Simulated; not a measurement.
Tetragonal perovskite KNbO3 (high-temperature phase): smallest direct gap on the k points sampled by level of theory

No measured value is used here.

```tsv
level (code)	value (eV)
dielectric-dependent PBEsol hybrid	3.84
HSE06	3.82
PBE0	4.54
r²SCAN0	4.88
```

At these levels the smallest gap is indirect and lower: dielectric-dependent PBEsol hybrid 2.95, HSE06 2.91, PBE0 3.65, r²SCAN0 3.97 eV. Computed values are for a static lattice. Spin–orbit coupling is included only where a level's name says +SOC; with heavier elements it mostly lowers gaps and can invert bands.  Values are at the PBEsol cell. Cutoffs differ between the levels. The program's density-functional and Hartree–Fock values are scalar-relativistic unless marked +SOC, with PAW data made under PBE.

The program is an electronic-structure code.
